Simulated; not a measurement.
A nudged elastic band was laid between two geometries of H6NSi2 (9 atoms, charge -1, multiplicity 1).

Theory: RKS PBE-D4/def2-SVP.

```yaml
movable_images: 7
climbing_image: yes
spring: 5.0 eV/Å²
optimiser: quadratic models (default)
start_path: IDPP
force_threshold: 0.05 eV/Å
iteration_limit: 60
end_points: relaxed
```

Image 0:

```xyz
9
Properties=species:S:1:pos:R:3
Si -1.479 0.798 -0.697
N 0.290 0.361 -0.274
Si 0.588 -0.797 0.953
H -1.474 0.379 -2.214
H -1.250 2.310 -1.060
H 1.073 0.561 -0.907
H 2.100 -0.961 1.126
H 0.096 -2.230 0.751
H 0.056 -0.419 2.323
```

Image 8:

```xyz
9
Properties=species:S:1:pos:R:3
Si -0.925 1.164 -1.379
N 0.619 0.519 -0.512
Si 0.559 -0.657 0.733
H -1.806 -0.138 -1.240
H -1.595 1.790 -0.106
H 1.456 0.520 -1.099
H 1.961 -1.014 1.249
H -0.058 -2.018 0.412
H -0.211 -0.168 1.943
```

Which bonds break or form, and what moves?

No bond is made or broken. The height of Si1 over the plane of its neighbours goes from -0.85 to 0.87 Å.

What energy profile does the band end with?

The run converged. The highest image is number 4 of 0 to 8, 1.38 eV above the first end and 1.41 eV above the last; the last end lies 0.03 eV below the first. A vibrational analysis at the climbing image gives one clearly imaginary mode, 835i cm⁻¹: a first-order saddle point. Limits of this set-up: an anion without diffuse functions.

```tsv
image	path coordinate (Å)	energy (eV)	height of Si1 over the plane of its neighbours (Å)
0	0.00	0.00	-0.85
1	0.44	0.03	-0.79
2	0.89	0.17	-0.69
3	1.33	0.59	-0.42
4	1.77	1.38	0.07
5	2.11	0.78	0.44
6	2.44	0.04	0.77
7	2.77	-0.03	0.87
8	3.11	-0.03	0.87
```

What is the geometry of the highest image?


```xyz
9
Properties=species:S:1:pos:R:3
Si -0.953 0.891 -1.031
N 0.675 0.391 -0.476
Si 0.454 -0.695 0.837
H -1.718 0.003 -1.965
H -1.598 2.091 -0.410
H 1.573 0.625 -0.919
H 1.899 -1.146 1.268
H -0.223 -2.029 0.570
H -0.110 -0.130 2.127
```

What are the harmonic wavenumbers there?

835i, 104, 184, 322, 529, 575, 612, 654, 738, 827, 874, 889, 907, 961, 1076, 1778, 2054, 2073, 2160, 2167, 3326 cm⁻¹.

Time of the run: 2.4 min on 1 thread of Arm Neoverse V2, with other jobs on the host, peak memory 0.11 GiB.
